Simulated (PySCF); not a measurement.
PySCF input (M06-2X/def2-TZVPD):

```python
from pyscf import gto, scf, dft

mol = gto.M(
    atom='''
    O     0.44187469    1.33485861    0.12974526
    C    -0.05433681    0.28429606    0.03240259
    N     1.01706973   -0.94595571   -0.13354246
    C    -1.45221658   -0.19963021    0.02418072
    H     0.82672373   -1.72574334    0.50046318
    H    -2.11892134    0.65910120    0.05169695
    H    -1.64770358   -0.79921607   -0.86796571
    H    -1.63131075   -0.83031322    0.89974415
    H     1.94584384   -0.56465997    0.06579244
    H     1.01020268   -1.30434259   -1.09239559
    ''',
    basis='def2-tzvpd',
    charge=1,
    spin=0,
    verbose=4,
)

mf = dft.RKS(mol, xc='m062x').density_fit(auxbasis='def2-universal-jkfit')
mf.grids.level = 4
mf.conv_tol = 1e-9
mf.max_cycle = 100
mf.max_memory = 1500
mf.kernel()
if not mf.converged:
    mf = mf.newton()
    mf.kernel(mf.make_rdm1())
mf.analyze()
```

End of the output:

```
Extra cycle  E= -209.523250139051  delta_E= -4.47e-11  |g|= 1.12e-05  |ddm|= 2.76e-05
converged SCF energy = -209.523250139051
**** SCF Summaries ****
Total Energy =                        -209.523250139050845
Nuclear Repulsion Energy =             127.105982727851668
One-electron Energy =                 -527.555499814920950
Two-electron Energy =                  190.926266948018451
Two-electron Coulomb Energy =          219.124768560771344
DFT Exchange-Correlation Energy =      -28.198501612752882
HOMO-LUMO gap [eV] =                    10.788153938890241
**** MO energy ****
MO #1   energy= -19.8746408928653  occ= 2
MO #2   energy= -15.0710321945021  occ= 2
MO #3   energy= -10.9068470835209  occ= 2
MO #4   energy= -10.7562331346929  occ= 2
MO #5   energy= -1.44436061942467  occ= 2
MO #6   energy= -1.29636487129033  occ= 2
MO #7   energy= -1.07262370598859  occ= 2
MO #8   energy= -0.885798642270299 occ= 2
MO #9   energy= -0.862937552992483 occ= 2
MO #10  energy= -0.857463572651565 occ= 2
MO #11  energy= -0.79752005461469  occ= 2
MO #12  energy= -0.746729498295928 occ= 2
MO #13  energy= -0.738182005629875 occ= 2
MO #14  energy= -0.675659418199554 occ= 2
MO #15  energy= -0.661439878687267 occ= 2
MO #16  energy= -0.594866577235699 occ= 2
MO #17  energy= -0.198409229162319 occ= 0
MO #18  energy= -0.18033395958853  occ= 0
MO #19  energy= -0.117417397014084 occ= 0
MO #20  energy= -0.115124356660688 occ= 0
MO #21  energy= -0.108190246475119 occ= 0
MO #22  energy= -0.101147052235536 occ= 0
MO #23  energy= -0.0884431915147126 occ= 0
MO #24  energy= -0.0700179357797441 occ= 0
MO #25  energy= -0.0594613286593194 occ= 0
MO #26  energy= -0.04671724213973  occ= 0
MO #27  energy= -0.042999057834966 occ= 0
MO #28  energy= -0.0217693126722046 occ= 0
MO #29  energy= -0.0195737612149661 occ= 0
MO #30  energy= -0.0172432935175803 occ= 0
MO #31  energy= 0.00868586325591366 occ= 0
MO #32  energy= 0.0146147623700259 occ= 0
MO #33  energy= 0.0218762299384046 occ= 0
MO #34  energy= 0.028432187720592  occ= 0
MO #35  energy= 0.0512235043429219 occ= 0
MO #36  energy= 0.0629277494478854 occ= 0
MO #37  energy= 0.0823770648678831 occ= 0
MO #38  energy= 0.098281737853215  occ= 0
MO #39  energy= 0.102162894803179  occ= 0
MO #40  energy= 0.108699483466305  occ= 0
MO #41  energy= 0.119003849956155  occ= 0
MO #42  energy= 0.127133391144085  occ= 0
MO #43  energy= 0.127869108599157  occ= 0
MO #44  energy= 0.132841987078648  occ= 0
MO #45  energy= 0.138138369088432  occ= 0
MO #46  energy= 0.142501182213486  occ= 0
MO #47  energy= 0.151822066066803  occ= 0
MO #48  energy= 0.166105695363714  occ= 0
MO #49  energy= 0.172960417654542  occ= 0
MO #50  energy= 0.177030988023764  occ= 0
MO #51  energy= 0.179592294159878  occ= 0
MO #52  energy= 0.208019818778542  occ= 0
MO #53  energy= 0.212746667961909  occ= 0
MO #54  energy= 0.236042519538448  occ= 0
MO #55  energy= 0.241115788406379  occ= 0
MO #56  energy= 0.243881068677248  occ= 0
MO #57  energy= 0.251072029430198  occ= 0
MO #58  energy= 0.258897794223091  occ= 0
MO #59  energy= 0.266606428651521  occ= 0
MO #60  energy= 0.272819793083907  occ= 0
MO #61  energy= 0.280798717659031  occ= 0
MO #62  energy= 0.302926422395506  occ= 0
MO #63  energy= 0.304330953119135  occ= 0
MO #64  energy= 0.322684047183021  occ= 0
MO #65  energy= 0.350205464901749  occ= 0
MO #66  energy= 0.353792648155746  occ= 0
MO #67  energy= 0.39335523437206   occ= 0
MO #68  energy= 0.40437062529881   occ= 0
MO #69  energy= 0.411302953369569  occ= 0
MO #70  energy= 0.415279933727851  occ= 0
MO #71  energy= 0.423313060210998  occ= 0
MO #72  energy= 0.447942040938868  occ= 0
MO #73  energy= 0.457943703531579  occ= 0
MO #74  energy= 0.485612741246755  occ= 0
MO #75  energy= 0.501365482402252  occ= 0
MO #76  energy= 0.506101621389788  occ= 0
MO #77  energy= 0.527606975137034  occ= 0
MO #78  energy= 0.538736876972016  occ= 0
MO #79  energy= 0.542362149422614  occ= 0
MO #80  energy= 0.55044944995348   occ= 0
MO #81  energy= 0.573789277267917  occ= 0
MO #82  energy= 0.581177866546472  occ= 0
MO #83  energy= 0.583439241842546  occ= 0
MO #84  energy= 0.599303957563571  occ= 0
MO #85  energy= 0.625390155705695  occ= 0
MO #86  energy= 0.630649587994304  occ= 0
MO #87  energy= 0.658310897168185  occ= 0
MO #88  energy= 0.687604303515034  occ= 0
MO #89  energy= 0.723108562819656  occ= 0
MO #90  energy= 0.736977714587177  occ= 0
MO #91  energy= 0.772580433562336  occ= 0
MO #92  energy= 0.798696047812591  occ= 0
MO #93  energy= 0.848769000837695  occ= 0
MO #94  energy= 0.883057605804161  occ= 0
MO #95  energy= 0.919280589198237  occ= 0
MO #96  energy= 0.958157598677584  occ= 0
MO #97  energy= 0.981493183179669  occ= 0
MO #98  energy= 1.01232273174261   occ= 0
MO #99  energy= 1.0232978776866    occ= 0
MO #100 energy= 1.09291746647892   occ= 0
MO #101 energy= 1.11465039701779   occ= 0
MO #102 energy= 1.13553681494285   occ= 0
MO #103 energy= 1.16437867977362   occ= 0
MO #104 energy= 1.24479463600561   occ= 0
MO #105 energy= 1.25263960005977   occ= 0
MO #106 energy= 1.34591047611267   occ= 0
MO #107 energy= 1.3610764675744    occ= 0
[...]
```

It need not be the lowest isomer of its formula.
